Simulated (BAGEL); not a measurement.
**C3H4N (SMILES C=[C]N=C): ROHF/6-31G(d) (density fitting with qzvpp-jkfit, spherical functions)**

What is the energy change on altering one bond length of C3H4N at ROHF/6-31G* (density fitting with qzvpp-jkfit, spherical functions)? 

The calculation is run with BAGEL 1.2.2.

### Step 1. The molecule

The species is C3H4N (8 atoms), meant as a doublet with charge 0. As SMILES, `C=[C]N=C`. Geometry: relaxed at GFN2-xTB. This is one conformer, not always the lowest.

Bond lengths: C1–C2 1.305 Å, C2–N3 1.217 Å, N3–C4 1.297 Å, C1–H5 1.078 Å, C1–H6 1.077 Å, C4–H7 1.079 Å, C4–H8 1.074 Å. Angles: C1–C2–N3 169.9°, C2–N3–C4 147.3°, C2–C1–H5 121.8°, C2–C1–H6 121.2°, N3–C4–H7 122.3°, N3–C4–H8 117.4°, H5–C1–H6 117.0°, H7–C4–H8 120.0°.

### Step 2. The energy at ROHF/6-31G(d) (density fitting with qzvpp-jkfit, spherical functions)

File hf.json:

```json
{ "bagel" : [

{
  "title" : "molecule",
  "basis" : "6-31gs.json",
  "df_basis" : "qzvpp-jkfit",
  "angstrom" : "true",
  "geometry" : [
    { "atom" : "C", "xyz" : [   -0.778330,    1.673740,    0.180220 ] },
    { "atom" : "C", "xyz" : [   -0.148190,    0.535730,    0.076800 ] },
    { "atom" : "N", "xyz" : [    0.587260,   -0.434030,    0.105650 ] },
    { "atom" : "C", "xyz" : [    0.750530,   -1.689640,   -0.177580 ] },
    { "atom" : "H", "xyz" : [   -1.051710,    2.085680,    1.137680 ] },
    { "atom" : "H", "xyz" : [   -1.082710,    2.225250,   -0.693690 ] },
    { "atom" : "H", "xyz" : [    0.145860,   -2.199330,   -0.912050 ] },
    { "atom" : "H", "xyz" : [    1.577290,   -2.197400,    0.282970 ] }
  ]
},
{
  "title" : "rohf",
  "nopen" : 1
},
{
  "title" : "print",
  "file" : "orbitals.molden",
  "orbitals" : "true"
}

]}
```

The basis set 6-31G* is read from a file made from the Basis Set Exchange's data (not shown).

Launch:

```bash
$ BAGEL_NUM_THREADS=1 BAGEL hf.json > hf.out
```

The program printed:

```text
* using 1 threads per process

  ===============================================================
  ===============================================================

  *** Geometry ***

  { "atom" : "C", "xyz" : [     -1.470831,      3.162910,      0.340566 ] },
  { "atom" : "C", "xyz" : [     -0.280039,      1.012383,      0.145131 ] },
  { "atom" : "N", "xyz" : [      1.109761,     -0.820198,      0.199650 ] },
  { "atom" : "C", "xyz" : [      1.418296,     -3.192957,     -0.335578 ] },
  { "atom" : "H", "xyz" : [     -1.987444,      3.941364,      2.149904 ] },
  { "atom" : "H", "xyz" : [     -2.046025,      4.205113,     -1.310884 ] },
  { "atom" : "H", "xyz" : [      0.275635,     -4.156131,     -1.723525 ] },
  { "atom" : "H", "xyz" : [      2.980646,     -4.152484,      0.534736 ] },

  Number of auxiliary basis functions:      374

  Since a DF basis is specified, we compute 2- and 3-index integrals:
    o Being stored without compression. Storage requirement is 0.012 GB

  Number of basis functions:       64
  Number of electrons      :       29

    * METHOD: MOLECULE                             0.11

  *** Open-shell HF ***

  === Nuclear Repulsion ===
    98.5975716833

      * DIIS with orbital gradients will be used.

  === ROHF iteration (6-31gs.json) ===
      0       -170.14127423          0.03514682           0.05
      1       -170.22891865          0.01842560           0.05
      2       -170.24294938          0.01243039           0.05
      3       -170.25295508          0.00187832           0.05
      4       -170.25391824          0.00118920           0.05
      5       -170.25452305          0.00075677           0.05
      6       -170.25494734          0.00038829           0.05
      7       -170.25526364          0.00016836           0.05
      8       -170.25538262          0.00010443           0.05
      9       -170.25542632          0.00004090           0.05
     10       -170.25544508          0.00002226           0.05
     11       -170.25544319          0.00000860           0.05
     12       -170.25544886          0.00000449           0.05
     13       -170.25544898          0.00000144           0.05
     14       -170.25545066          0.00000086           0.05
     15       -170.25545034          0.00000046           0.05
     16       -170.25545048          0.00000020           0.05
     17       -170.25545038          0.00000011           0.05
     18       -170.25545036          0.00000005           0.05
     19       -170.25545036          0.00000003           0.05
     20       -170.25545035          0.00000001           0.05
     21       -170.25545035          0.00000000           0.05
    * SCF iteration converged.

    * S^2 (ROHF) is 0.7500

    * Permanent dipole moment:
           (    0.186103,     0.311187,     0.147916) a.u.

    * METHOD: ROHF                                 1.12

    * METHOD: PRINT                                0.01

  ===============================================================
```

It took 1.4 s on 1 thread of Arm Neoverse V2, shared host; peak memory 0.081 GiB.

### Step 3. The distorted shape

File calc.json:

```json
{ "bagel": [

{
  "title": "molecule",
  "basis": "6-31gs.json",
  "df_basis": "qzvpp-jkfit",
  "angstrom": true,
  "geometry": [
    { "atom": "C", "xyz": [      -1.093403,       2.242751,       0.231931 ] },
    { "atom": "C", "xyz": [      -0.148190,       0.535730,       0.076800 ] },
    { "atom": "N", "xyz": [       0.587260,      -0.434030,       0.105650 ] },
    { "atom": "C", "xyz": [       0.750530,      -1.689640,      -0.177580 ] },
    { "atom": "H", "xyz": [      -1.366783,       2.654691,       1.189391 ] },
    { "atom": "H", "xyz": [      -1.397783,       2.794261,      -0.641979 ] },
    { "atom": "H", "xyz": [       0.145860,      -2.199330,      -0.912050 ] },
    { "atom": "H", "xyz": [       1.577290,      -2.197400,       0.282970 ] }
  ]
},

{
  "title": "rohf",
  "charge": 0,
  "nopen": 1
},

{
  "title": "print",
  "file": "orbitals.molden",
  "orbitals": true
}

]}
```

The basis set 6-31G* is read from a file made from the Basis Set Exchange's data (not shown).

Launch:

```bash
$ BAGEL_NUM_THREADS=1 BAGEL calc.json > calc.out
```

The program printed:

```text
* using 1 threads per process

  ===============================================================
  ===============================================================

  *** Geometry ***

  { "atom" : "C", "xyz" : [     -2.066232,      4.238185,      0.438286 ] },
  { "atom" : "C", "xyz" : [     -0.280039,      1.012383,      0.145131 ] },
  { "atom" : "N", "xyz" : [      1.109761,     -0.820198,      0.199650 ] },
  { "atom" : "C", "xyz" : [      1.418296,     -3.192957,     -0.335578 ] },
  { "atom" : "H", "xyz" : [     -2.582846,      5.016639,      2.247623 ] },
  { "atom" : "H", "xyz" : [     -2.641427,      5.280388,     -1.213164 ] },
  { "atom" : "H", "xyz" : [      0.275635,     -4.156131,     -1.723525 ] },
  { "atom" : "H", "xyz" : [      2.980646,     -4.152484,      0.534736 ] },

  Number of auxiliary basis functions:      374

  Since a DF basis is specified, we compute 2- and 3-index integrals:
    o Being stored without compression. Storage requirement is 0.012 GB

  Number of basis functions:       64
  Number of electrons      :       29

    * METHOD: MOLECULE                             0.11

  *** Open-shell HF ***

  === Nuclear Repulsion ===
    89.6626528126

      * DIIS with orbital gradients will be used.

  === ROHF iteration (6-31gs.json) ===
      0       -169.93944780          0.03797002           0.05
      1       -170.00639647          0.03076479           0.05
      2       -170.01644708          0.02699204           0.05
      3       -170.06533034          0.00317276           0.05
      4       -170.06682916          0.00139257           0.05
      5       -170.06851302          0.00178848           0.05
      6       -170.06868717          0.00175549           0.05
      7       -170.06946543          0.00176117           0.05
      8       -170.06959381          0.00178557           0.05
      9       -170.06981389          0.00183493           0.05
     10       -170.06657906          0.00103511           0.05
     11       -170.06489412          0.00072920           0.05
     12       -170.06461869          0.00026383           0.05
     13       -170.06475458          0.00018393           0.05
     14       -170.06485618          0.00011104           0.05
     15       -170.06480802          0.00006127           0.05
     16       -170.06481590          0.00003413           0.05
     17       -170.06482132          0.00003209           0.05
     18       -170.06481574          0.00001606           0.05
     19       -170.06482047          0.00001679           0.05
     20       -170.06481840          0.00001029           0.05
     21       -170.06481969          0.00000651           0.05
     22       -170.06481965          0.00000631           0.05
     23       -170.06482014          0.00000397           0.05
     24       -170.06481960          0.00000148           0.05
     25       -170.06482040          0.00000143           0.05
     26       -170.06482011          0.00000055           0.05
     27       -170.06482025          0.00000036           0.05
     28       -170.06482035          0.00000022           0.05
     29       -170.06482032          0.00000020           0.05
     30       -170.06482035          0.00000010           0.05
     31       -170.06482034          0.00000005           0.05
     32       -170.06482034          0.00000006           0.05
     33       -170.06482034          0.00000004           0.05
     34       -170.06482034          0.00000005           0.05
     35       -170.06482034          0.00000004           0.05
     36       -170.06482033          0.00000005           0.05
     37       -170.06482035          0.00000003           0.05
     38       -170.06482034          0.00000002           0.05
     39       -170.06482034          0.00000001           0.05
    * SCF iteration converged.

    * S^2 (ROHF) is 0.7500

    * Permanent dipole moment:
           (    0.101756,     0.285707,     0.157802) a.u.

    * METHOD: ROHF                                 2.00

    * METHOD: PRINT                                0.01

  ===============================================================
```

It took 2.3 s on 1 thread of Arm Neoverse V2, shared host; peak memory 0.081 GiB.

### Step 4. Results

At ROHF/6-31G* (density fitting with qzvpp-jkfit, spherical functions):

| quantity | value |
| --- | --- |
| first shape: total energy | -170.25545 Eh |
| first shape: dipole moment | 1.00 D |
| first shape: ⟨S²⟩ | 0.750 |
| distorted shape: total energy | -170.06482 Eh |
| distorted shape: dipole moment | 0.87 D |
| distorted shape: ⟨S²⟩ | 0.750 |
| energy change with the C1–C2 bond stretched from 1.305 to 1.957 Å | 5.187 eV |

What this shows: With the C1–C2 bond stretched from 1.305 to 1.957 Å the energy rises by 5.19 eV (120 kcal/mol). The first shape isn't relaxed at this level, so the change isn't measured from a minimum.
